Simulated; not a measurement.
Relaxation of C2H3NO (7 atoms, charge 0, multiplicity 1), to a largest force component of 0.015 eV/Å in at most 40 steps.

Level of theory: RKS PBE-D4/def2-SVP.

```xyz
7
Properties=species:S:1:pos:R:3:forces:R:3
N -0.505 0.773 -0.428 -4.17 5.33 -3.76
C 0.358 0.092 0.286 2.83 -0.24 2.24
C 0.572 -1.164 0.059 1.66 -2.52 0.56
O 0.883 -2.297 -0.119 -0.26 -0.38 -0.15
H -0.772 0.393 -1.366 0.30 0.35 0.84
H -0.303 1.828 -0.531 -0.26 -2.02 0.10
H 0.965 0.661 1.017 -0.09 -0.52 0.16
```

Task: Where does it end, and by what steps?

Result: It converged. The force dipped under the threshold on the way, but the program's further checks kept it going. After 19 steps the energy has fallen by 0.714 eV; H6 moved furthest, 1.04 Å.

| step | energy less start (eV) | largest force component (eV/Å) | accepted |
| --- | --- | --- | --- |
| 0 | 0.0000 | 5.326 | yes |
| 1 | -0.4803 | 1.603 | yes |
| 2 | -0.5802 | 0.601 | yes |
| 3 | -0.6293 | 0.402 | yes |
| 4 | -0.6435 | 0.378 | yes |
| 5 | -0.6781 | 0.304 | yes |
| 6 | -0.6921 | 0.403 | yes |
| 7 | -0.6690 | 0.766 | no |
| 8 | -0.7038 | 0.074 | yes |
| 9 | -0.7046 | 0.243 | yes |
| 10 | -0.7033 | 0.431 | no |
| 11 | -0.7100 | 0.055 | yes |
| 12 | -0.7127 | 0.057 | yes |
| 13 | -0.6827 | 1.266 | no |
| 14 | -0.7132 | 0.028 | yes |
| 15 | -0.7128 | 0.213 | no |
| 16 | -0.7136 | 0.014 | yes |
| 17 | -0.7138 | 0.013 | yes |
| 18 | -0.7138 | 0.015 | no |
| 19 | -0.7138 | 0.005 | yes |

```xyz
7
Properties=species:S:1:pos:R:3
N -0.393 0.994 -0.470
C 0.326 0.136 0.430
C 0.752 -1.058 0.009
O 1.095 -2.096 -0.431
H -1.275 0.586 -0.801
H 0.160 1.276 -1.287
H 0.532 0.447 1.469
```

Whether the end is a true minimum wasn't checked by a vibrational analysis.

Run time: 19 s on 1 CPU thread of a shared host.
